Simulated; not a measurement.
Molecule: CH3AlCl2O, net charge 0, singlet state. SMILES: C[O][Al]([Cl])[Cl]
Geometry from a B3LYP-D3(BJ)/def2-TZVP optimisation:
```
O
C 1 1.4127
H 2 1.0922 1 109.44
H 2 1.0922 3 108.47 1 -119.34
H 2 1.0938 3 108.66 4 -117.96
Al 1 1.6675 2 135.82 3 120.63
Cl 6 2.0787 1 119.19 2 -180.00
Cl 6 2.0886 1 120.69 2 0.00
```


Quantity: enthalpy of formation at 298 K (from the atomisation energy, B3LYP-D3(BJ)/def2-TZVP harmonic zero-point and thermal terms from the program, and the atoms' enthalpies of formation in the G2/97 table; no spin-orbit terms, and no core term in the frozen-core levels), in kcal/mol. Valence correlation only, unless marked. UHF or UKS for open shells. No spin-orbit coupling. Non-relativistic. The coupled-cluster limit lacks core correlation, which all-electron functionals hold. Basis-set limits of correlation are two-point, X^-3; Hartree-Fock from the larger set.

```json
[
 {"level": "BLYP-D3(BJ)/def2-TZVPD", "program": "unnamed code + dftd3", "enthalpy of formation at 298 K (kcal/mol)": "-154.3"},
 {"level": "r2SCAN/def2-TZVPD", "program": "unnamed code", "enthalpy of formation at 298 K (kcal/mol)": "-167.7"}
]
```

### Question
Predict the CCSD(T)/CBS(aug-cc-pV(T+d)Z,aug-cc-pV(Q+d)Z) result.

### Answer
-169.0 kcal/mol, so r2SCAN/def2-TZVPD differs from it by 1.3 kcal/mol.
